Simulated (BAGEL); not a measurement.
**RI-MP2/cc-pVDZ (density fitting with qzvpp-jkfit) run of C2HClFO+ (SMILES [O+]#CC(F)Cl)**

What is the energy change on altering one bond length of C2HClFO+ at RI-MP2/cc-pVDZ (density fitting with qzvpp-jkfit)? 

Program for the calculation: BAGEL 1.2.2.

1 further run of the same task is left out (set aside as unsound or not needed). Runs told in other sessions of the task aren't counted.

## Step 1: The structure to begin with

C2HClFO+ has 6 atoms, charge +1, and is taken as a singlet. SMILES: `[O+]#CC(F)Cl`. The coordinates come from a GFN2-xTB relaxation.

Bond lengths: O1–C2 1.116 Å, C2–C3 1.434 Å, C3–F4 1.318 Å, C3–Cl5 1.862 Å, C3–H6 1.107 Å. Angles: O1–C2–C3 178.1°, C2–C3–F4 116.3°, C2–C3–Cl5 86.6°, F4–C3–Cl5 113.1°, C2–C3–H6 116.5°, F4–C3–H6 110.6°, Cl5–C3–H6 111.8°.

## Step 2: The energy at RI-MP2/cc-pVDZ (density fitting with qzvpp-jkfit)

calc.json reads:

```json
{ "bagel": [

{
  "title": "molecule",
  "basis": "cc-pvdz.json",
  "df_basis": "qzvpp-jkfit",
  "angstrom": true,
  "geometry": [
    { "atom": "O", "xyz": [    1.385050,   -0.720780,    1.330660 ] },
    { "atom": "C", "xyz": [    0.560810,   -0.402670,    0.648600 ] },
    { "atom": "C", "xyz": [   -0.474190,    0.045930,   -0.237080 ] },
    { "atom": "F", "xyz": [   -0.795630,   -0.771000,   -1.220490 ] },
    { "atom": "Cl", "xyz": [    0.707750,    1.386410,   -0.759620 ] },
    { "atom": "H", "xyz": [   -1.383790,    0.462100,    0.237930 ] }
  ]
},
{ "title": "hf", "charge": 1 },
{ "title": "mp2", "charge": 1, "ncore": 9 }

]}
```

The basis set cc-pVDZ is read from a file made from the Basis Set Exchange's data (not shown).

Started as:

```
BAGEL_NUM_THREADS=1 BAGEL calc.json > calc.out
```

The log of the run:

```text
* using 1 threads per process

  ===============================================================
  ===============================================================

  *** Geometry ***

  { "atom" : "O", "xyz" : [      2.617365,     -1.362077,      2.514583 ] },
  { "atom" : "C", "xyz" : [      1.059777,     -0.760936,      1.225676 ] },
  { "atom" : "C", "xyz" : [     -0.896089,      0.086795,     -0.448016 ] },
  { "atom" : "F", "xyz" : [     -1.503523,     -1.456979,     -2.306392 ] },
  { "atom" : "Cl", "xyz" : [      1.337454,      2.619935,     -1.435474 ] },
  { "atom" : "H", "xyz" : [     -2.614984,      0.873242,      0.449623 ] },

  Number of auxiliary basis functions:      450

  Since a DF basis is specified, we compute 2- and 3-index integrals:
    o Being stored without compression. Storage requirement is 0.022 GB

  Number of basis functions:       79
  Number of electrons      :       47

    * METHOD: MOLECULE                             0.34

  *** RHF ***

  === Nuclear Repulsion ===
   209.5053795870

      * DIIS with orbital gradients will be used.

  === RHF iteration (cc-pvdz.json) ===
      0       -709.48099594          0.02315330           0.09
      1       -709.54996926          0.02236741           0.08
      2       -709.76284694          0.00188273           0.08
      3       -709.76553452          0.00105797           0.08
      4       -709.76634986          0.00022757           0.08
      5       -709.76642209          0.00008220           0.08
      6       -709.76643246          0.00003534           0.08
      7       -709.76643457          0.00001211           0.08
      8       -709.76643481          0.00000606           0.08
      9       -709.76643485          0.00000365           0.08
     10       -709.76643487          0.00000190           0.08
     11       -709.76643487          0.00000069           0.08
     12       -709.76643487          0.00000029           0.08
     13       -709.76643487          0.00000016           0.08
     14       -709.76643487          0.00000006           0.08
     15       -709.76643487          0.00000003           0.09
     16       -709.76643487          0.00000002           0.08
     17       -709.76643487          0.00000001           0.08
    * SCF iteration converged.

    * Permanent dipole moment:
           (    0.546889,     0.267345,    -1.137808) a.u.

    * METHOD: HF                                   1.73

  *** RHF ***

  === Nuclear Repulsion ===
   209.5053795870

      * DIIS with orbital gradients will be used.

  === RHF iteration (cc-pvdz.json) ===
      0       -709.76643487          0.00000001           0.08
    * SCF iteration converged.

    * Permanent dipole moment:
           (    0.546889,     0.267345,    -1.137807) a.u.

  === DF-MP2 calculation ===

    * freezing 9 orbitals
    * 3-index integral transformation done
    * assembly done

      MP2 correlation energy:   -0.7554858610      0.06

      MP2 total energy:       -710.5219207354

    * METHOD: MP2                                  0.24

  ===============================================================
```

It took 2.5 s on 1 thread of Arm Neoverse N1, shared host; peak memory 0.1 GiB.

## Step 3: The distorted shape at the same level

calc.json reads:

```json
{ "bagel" : [

{
  "title" : "molecule",
  "basis" : "cc-pvdz.json",
  "df_basis" : "qzvpp-jkfit",
  "angstrom" : true,
  "geometry" : [
    { "atom" : "O", "xyz" : [    2.213022,   -1.079648,    2.039180 ] },
    { "atom" : "C", "xyz" : [    1.388782,   -0.761538,    1.357120 ] },
    { "atom" : "C", "xyz" : [   -0.474190,    0.045930,   -0.237080 ] },
    { "atom" : "F", "xyz" : [   -0.795630,   -0.771000,   -1.220490 ] },
    { "atom" : "Cl", "xyz" : [    0.707750,    1.386410,   -0.759620 ] },
    { "atom" : "H", "xyz" : [   -1.383790,    0.462100,    0.237930 ] }
  ]
},
{ "title" : "hf", "charge" : 1 },
{ "title" : "mp2", "charge" : 1, "ncore" : 9 }

]}
```

The basis set cc-pVDZ is read from a file made from the Basis Set Exchange's data (not shown).

Started as:

```
BAGEL_NUM_THREADS=1 BAGEL calc.json > calc.out
```

The log of the run:

```text
* using 1 threads per process

  ===============================================================
  ===============================================================

  *** Geometry ***

  { "atom" : "O", "xyz" : [      4.182005,     -2.040239,      3.853492 ] },
  { "atom" : "C", "xyz" : [      2.624418,     -1.439098,      2.564585 ] },
  { "atom" : "C", "xyz" : [     -0.896089,      0.086795,     -0.448016 ] },
  { "atom" : "F", "xyz" : [     -1.503523,     -1.456979,     -2.306392 ] },
  { "atom" : "Cl", "xyz" : [      1.337454,      2.619935,     -1.435474 ] },
  { "atom" : "H", "xyz" : [     -2.614984,      0.873242,      0.449623 ] },

  Number of auxiliary basis functions:      450

  Since a DF basis is specified, we compute 2- and 3-index integrals:
    o Being stored without compression. Storage requirement is 0.022 GB

  Number of basis functions:       79
  Number of electrons      :       47

    * METHOD: MOLECULE                             0.31

  *** RHF ***

  === Nuclear Repulsion ===
   181.1985800439

      * DIIS with orbital gradients will be used.

  === RHF iteration (cc-pvdz.json) ===
      0       -709.39087584          0.02275416           0.09
      1       -709.47382396          0.02192484           0.08
      2       -709.70983518          0.00184927           0.08
      3       -709.71425080          0.00088293           0.08
      4       -709.71515358          0.00040258           0.08
      5       -709.71545478          0.00015317           0.08
      6       -709.71552282          0.00006250           0.08
      7       -709.71553214          0.00002199           0.08
      8       -709.71553320          0.00001089           0.08
      9       -709.71553341          0.00000462           0.08
     10       -709.71553344          0.00000180           0.08
     11       -709.71553344          0.00000084           0.08
     12       -709.71553344          0.00000038           0.08
     13       -709.71553344          0.00000016           0.08
     14       -709.71553344          0.00000008           0.08
     15       -709.71553344          0.00000005           0.08
     16       -709.71553344          0.00000002           0.08
     17       -709.71553344          0.00000001           0.08
     18       -709.71553344          0.00000001           0.08
    * SCF iteration converged.

    * Permanent dipole moment:
           (    1.357677,    -0.270640,    -0.168512) a.u.

    * METHOD: HF                                   1.80

  *** RHF ***

  === Nuclear Repulsion ===
   181.1985800439

      * DIIS with orbital gradients will be used.

  === RHF iteration (cc-pvdz.json) ===
      0       -709.71553344          0.00000001           0.08
    * SCF iteration converged.

    * Permanent dipole moment:
           (    1.357677,    -0.270640,    -0.168512) a.u.

  === DF-MP2 calculation ===

    * freezing 9 orbitals
    * 3-index integral transformation done
    * assembly done

      MP2 correlation energy:   -0.7468894959      0.05

      MP2 total energy:       -710.4624229406

    * METHOD: MP2                                  0.23

  ===============================================================
```

Wall time 2.5 s (1 thread of Arm Neoverse N1, shared host); peak memory 0.1 GiB.

## Step 4: Outcome

At RI-MP2/cc-pVDZ (density fitting with qzvpp-jkfit), 9 core orbitals frozen:

| quantity | value |
| --- | --- |
| first shape: total energy | -710.52192 Eh |
| first shape: correlation energy (9 core orbitals frozen) | -755.5 mEh |
| distorted shape: total energy | -710.46242 Eh |
| distorted shape: correlation energy (9 core orbitals frozen) | -746.9 mEh |
| energy change with the C2–C3 bond stretched from 1.434 to 2.582 Å | 1.619 eV |

In words: With the C2–C3 bond stretched from 1.434 to 2.582 Å the energy rises by 1.62 eV (156 kJ/mol). The first shape isn't relaxed at this level, so the change isn't measured from a minimum.
